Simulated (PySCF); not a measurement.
# Telling isomers of C$_{5}$H$_{7}$N apart by NMR

How the numbers were obtained: NMR shieldings at PBE0/pcSseg-1/GIAO, structure optimised with GFN2-xTB, J: B3LYP/pcJ-1 (spin–dipole term left out of most H,H and C,H couplings), in PySCF 2.14 (non-relativistic Hamiltonian, in vacuum, one conformer, averaged over atoms made equivalent by symmetry, fast rotation or ring inversion).

Chemical shifts δ = σref − σ; ¹H (σ = 31.72 ppm) and ¹³C (σ = 186.93 ppm) vs TMS, all at this level. Multiplet labels drop J under 1 Hz and among equivalent protons, and merge close values. Unscaled 3J(H,H) run several per cent high. Shifts are as computed. Against solution values, carbons near 30 ppm lie about +3 ppm off and those near 130 ppm about +5 ppm. Of 1211 compounds with measured shifts, 218 miss one by over three times the rms of a fit or turn the order of signals round; such compounds aren't used in these exercises. OH and NH positions are gas-phase values without hydrogen bonding to other molecules.

(1) Tabulate the signals of `C=CC(=N)C=C`, `Cn1cccc1`, `C/C=C/CC#N` and their relative energies.

(2) What is the quickest way to tell Cn1cccc1 from C/C=C/CC#N?

(3) What is the quickest way to tell C=CC(=N)C=C from Cn1cccc1?

(4) What is the quickest way to tell C=CC(=N)C=C from C/C=C/CC#N?

Results:

(1) 
```json
{"SMILES": "C=CC(=N)C=C", "carbon types": "1×C 2×CH 2×CH2", "δC": "168.1, 143.2, 140.8, 133.1, 127.8", "δH": "11.35 (br s, 1H), 7.38 (dd, 1H), 6.39 (dd, 1H), 6.30 (m, 1H), 6.13 (m, 1H), 5.88 (m, 1H), 5.86 (dd, 1H)", "E rel. (kcal/mol)": "36.3"}
{"SMILES": "Cn1cccc1", "carbon types": "4×CH 1×CH3", "δC": "123.8, 114.5, 36.8", "δH": "6.54 (m, 2H), 6.35 (m, 2H), 3.75 (s, 3H)", "E rel. (kcal/mol)": "0.0"}
{"SMILES": "C/C=C/CC#N", "carbon types": "1×C 2×CH 1×CH2 1×CH3", "δC": "140.3, 128.5, 121.8, 23.0, 22.2", "δH": "5.97 (dqt, 1H), 5.69 (dtq, 1H), 2.90 (d of quint, 2H), 1.93 (ddt, 3H)", "E rel. (kcal/mol)": "16.8"}
```

Energies are electronic energies at PBE0/pcSseg-1 on these geometries, without zero-point or thermal terms, each for the one conformer computed, which needn't be the lowest.

(2) Count the carbon signals: 3 against 5. The first has a methyl carbon bonded to N (CH3) at 36.8 ppm, the second a nitrile carbon (C) at 121.8 ppm. Their most deshielded carbons lie at 123.8 and 140.3 ppm. In the proton spectra the most deshielded non-exchanging signals are 6.54 (m, 2H) and 5.97 (dqt, J = 15.4, 7.2, 1.5 Hz, 1H).

(3) Count the carbon signals: 5 against 3. The first has a C=N carbon (C) at 168.1 ppm, the second a methyl carbon bonded to N (CH3) at 36.8 ppm. Their most deshielded carbons lie at 168.1 and 123.8 ppm. In the proton spectra the most deshielded non-exchanging signals are 7.38 (dd, J = 17.8, 1.1 Hz, 1H) and 6.54 (m, 2H).

(4) Both give the same number of carbon signals, but DEPT or the intensities differ. The first has a terminal =CH2 carbon at 133.1 ppm, the second an allylic sp3 CH2 at 23.0 ppm. Their most deshielded carbons lie at 168.1 and 140.3 ppm. In the proton spectra the most deshielded non-exchanging signals are 7.38 (dd, J = 17.8, 1.1 Hz, 1H) and 5.97 (dqt, J = 15.4, 7.2, 1.5 Hz, 1H).

Wall-clock times with 13 atoms in the input: PBE0/pcSseg-1 NMR shielding (3 runs), 11 to 13 s each; B3LYP/pcJ-1 indirect spin-spin coupling (3 runs), 30 to 38 s each. They ran on one thread (processor not recorded). This isn't a like-for-like benchmark.
